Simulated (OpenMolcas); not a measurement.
# A workflow on C4N2 (2-butynedinitrile)

Wanted: the energy (HF/ANO-RCC-VDZP), then the energy (CASSCF(8,8)/ANO-RCC-VDZP), then the energy (CASPT2(8,8)/ANO-RCC-VDZP) of C4N2 (2-butynedinitrile). 

The calculation is run with OpenMolcas 26.06.

## 1. The molecule

C4N2 has 6 atoms, charge 0, and is taken as a singlet. As SMILES, `N#CC#CC#N`. Geometry: relaxed at GFN2-xTB.

Bond lengths: N1–C2 1.149 Å, C2–C3 1.359 Å, C3–C4 1.215 Å, C4–C5 1.359 Å, C5–N6 1.149 Å. Angles: N1–C2–C3 179.7°, C2–C3–C4 179.5°, C3–C4–C5 179.3°, C4–C5–N6 179.9°.

## 2. The energy at HF/ANO-RCC-VDZP (DKH2, RICD fitting) (run 1)

Input file step1.input:

```
>>> EXPORT MOLCAS_PRINT=2

&GATEWAY
 Coord
 6
 angstrom
 N        0.017410      -3.015110       0.784650
 C        0.011690      -1.902480       0.497960
 C        0.004600      -0.587980       0.153080
 C       -0.008180       0.589410      -0.147320
 C       -0.011200       1.903060      -0.495720
 N       -0.014320       3.013100      -0.792650
 Basis=ANO-RCC-VDZP
 Group=NoSym
 RICD

&SEWARD

&SCF
 PrOrbitals=0
```

On the command line:

```
$ export MOLCAS_MEM=1860
$ pymolcas step1.input > step1.log
```

What it wrote (excerpt; [...] marks lines left out):

```text
--- Start Module: gateway ---
[...]
--- Stop Module: gateway /rc=_RC_ALL_IS_WELL_ ---
--- Start Module: seward ---
[...]
      Basis functions           84
--- Stop Module: seward /rc=_RC_ALL_IS_WELL_ ---
[...]
--- Start Module: scf ---
[...]
       Convergence after  12 Iterations
[...]
::    Total SCF energy                               -260.4658544934
[...]
      Total spin, S                                     0.0000000000
[...]
      Total electronic charge=   38.000000
      Total            charge=   -0.000000
[...]
      Dipole Moment (debye):
      Origin of the operator (angstrom)=    0.0001   -0.0001   -0.0002
                   X= -5.1072E-03               Y=  3.9639E-03               Z=  1.6262E-02           Total=  1.7500E-02
      Quadrupole Moment (debye*angstrom):
[...]
--- Stop Module: scf /rc=_RC_ALL_IS_WELL_ ---
[...]
```

Run time: 5.1 s. Hardware: 1 thread of Arm Neoverse V1, shared host; peak memory 0.084 GiB.

## 3. The energy at CASSCF(8,8)/ANO-RCC-VDZP (DKH2, RICD fitting) (run 2)

Input file step2.inp:

```
&GATEWAY
  Coord
  6
  angstrom
  N        0.017410      -3.015110       0.784650
  C        0.011690      -1.902480       0.497960
  C        0.004600      -0.587980       0.153080
  C       -0.008180       0.589410      -0.147320
  C       -0.011200       1.903060      -0.495720
  N       -0.014320       3.013100      -0.792650
  Basis=ANO-RCC-VDZP
  Group=NoSym
  RICD

&SEWARD

&RASSCF
  FileOrb=$CurrDir/step1.ScfOrb
  Spin=1
  Nactel=8 0 0
  Inactive=15
  Ras2=8
  OrbListing=Nothing
  OrbAppear=Compact
```

On the command line:

```
$ export MOLCAS_MEM=1860
$ pymolcas step2.inp > step2.log
```

What it wrote (excerpt; [...] marks lines left out):

```text
--- Start Module: gateway ---
[...]
--- Stop Module: gateway /rc=_RC_ALL_IS_WELL_ ---
--- Start Module: seward ---
[...]
      Basis functions           84
--- Stop Module: seward /rc=_RC_ALL_IS_WELL_ ---
[...]
--- Start Module: rasscf ---
[...]
      Number of active orbitals                  8
[...]
      Spin quantum number                      0.0
[...]
      Active orbitals                            8
[...]
      Number of CSFs                          1764
[...]
      Number of root(s) required                 1
[...]
      Convergence after 15 iterations
[...]
      printout of CI-coefficients larger than  0.05 for root  1
      energy=    -260.627301
      conf/sym  11111111     Coeff  Weight
             1  22220000   0.93755 0.87900
            20  22200200  -0.07706 0.00594
            23  22200020  -0.05596 0.00313
            29  22udud00   0.06659 0.00443
            42  2u2d0ud0  -0.12227 0.01495
            51  u22du0d0  -0.05038 0.00254
[...]
      Natural orbitals and occupation numbers for root  1
      sym 1:   1.938985   1.938985   1.932461   1.932460   0.071034   0.071034   0.057521   0.057520
      ************************************************************************************************************************
      *                                                    Final results                                                     *
[...]
::    RASSCF root number  1 Total energy:   -260.62730122
[...]
      Total electronic charge=   38.000000
      Total            charge=   -0.000000
[...]
      Dipole Moment (debye):
      Origin of the operator (angstrom)=    0.0001   -0.0001   -0.0002
                   X= -4.6302E-03               Y=  3.5818E-03               Z=  1.4480E-02           Total=  1.5618E-02
      Quadrupole Moment (debye*angstrom):
[...]
--- Stop Module: rasscf /rc=_RC_ALL_IS_WELL_ ---
[...]
```

It took 7.8 s on 1 thread of Arm Neoverse V1, shared host; peak memory 0.084 GiB.

## 4. The energy at CASPT2(8,8)/ANO-RCC-VDZP (DKH2, RICD fitting, ipea shift 0.25 Eh, pt2 variant SS) (run 3)

Input file step3.inp:

```
* C4N2 CASPT2
&GATEWAY
Coord
6
angstrom
N        0.017410      -3.015110       0.784650
C        0.011690      -1.902480       0.497960
C        0.004600      -0.587980       0.153080
C       -0.008180       0.589410      -0.147320
C       -0.011200       1.903060      -0.495720
N       -0.014320       3.013100      -0.792650
Basis
ANO-RCC-VDZP
Group
NoSym
RICD
&SEWARD
&RASSCF
FileOrb
$CurrDir/step2.RasOrb
Spin
1
Nactel
8 0 0
Inactive
15
Ras2
8
OrbListing
Nothing
OrbAppear
Compact
&CASPT2
Imaginary
0.2
```

On the command line:

```
$ export MOLCAS_MEM=1860
$ pymolcas step3.inp > step3.log
```

What it wrote (excerpt; [...] marks lines left out):

```text
--- Start Module: gateway ---
[...]
--- Stop Module: gateway /rc=_RC_ALL_IS_WELL_ ---
[...]
      Basis functions           84
[...]
--- Start Module: rasscf ---
[...]
      Number of active orbitals                  8
[...]
      Spin quantum number                      0.0
[...]
      Active orbitals                            8
[...]
      Number of CSFs                          1764
[...]
      Number of root(s) required                 1
[...]
      Convergence after  8 iterations
[...]
      printout of CI-coefficients larger than  0.05 for root  1
      energy=    -260.627301
      conf/sym  11111111     Coeff  Weight
             1  22220000   0.93754 0.87899
            20  22200200  -0.07706 0.00594
            23  22200020  -0.05711 0.00326
            29  22udud00   0.06658 0.00443
            42  2u2d0ud0  -0.12392 0.01536
            51  u22du0d0  -0.05202 0.00271
[...]
      Natural orbitals and occupation numbers for root  1
      sym 1:   1.938981   1.938980   1.932455   1.932455   0.071040   0.071040   0.057525   0.057524
      ************************************************************************************************************************
      *                                                    Final results                                                     *
[...]
::    RASSCF root number  1 Total energy:   -260.62730122
[...]
      Total electronic charge=   38.000000
      Total            charge=   -0.000000
[...]
      Dipole Moment (debye):
      Origin of the operator (angstrom)=    0.0001   -0.0001   -0.0002
                   X= -4.6321E-03               Y=  3.5432E-03               Z=  1.4463E-02           Total=  1.5594E-02
      Quadrupole Moment (debye*angstrom):
[...]
--- Stop Module: rasscf /rc=_RC_ALL_IS_WELL_ ---
[...]
--- Start Module: caspt2 ---
[...]
      E2 (Variational):          -0.6537136594
      Total energy:            -261.2810148833
[...]
      Reference weight:           0.80928
[...]
::    CASPT2 Root  1     Total energy:   -261.28101488
[...]
--- Stop Module: caspt2 /rc=_RC_ALL_IS_WELL_ ---
[...]
```

Run time: 9 s. Hardware: 1 thread of Arm Neoverse V1, shared host; peak memory 0.084 GiB.

## 5. Outcome

```
                                                       quantity          value
                           run 1, HF/ANO-RCC-VDZP: total energy  -260.46585 Eh
                          run 1, HF/ANO-RCC-VDZP: dipole moment         0.02 D
                            run 1, HF/ANO-RCC-VDZP: HOMO energy      -11.99 eV
                            run 1, HF/ANO-RCC-VDZP: LUMO energy        0.59 eV
                          run 1, HF/ANO-RCC-VDZP: HOMO–LUMO gap       12.58 eV
                  run 2, CASSCF(8,8)/ANO-RCC-VDZP: total energy  -260.62730 Eh
run 2, CASSCF(8,8)/ANO-RCC-VDZP: dipole moment (CASSCF density)         0.02 D
                  run 3, CASPT2(8,8)/ANO-RCC-VDZP: total energy  -261.28101 Eh
run 3, CASPT2(8,8)/ANO-RCC-VDZP: dipole moment (CASSCF density)         0.02 D
```

In words: Mulliken charges (run 1, HF/ANO-RCC-VDZP) run from -0.06 on N6 to +0.09 on C3; they depend strongly on the basis. Mulliken charges (run 3, CASPT2(8,8)/ANO-RCC-VDZP) of the CASSCF density run from -0.05 on N6 to +0.09 on C3; they depend strongly on the basis.
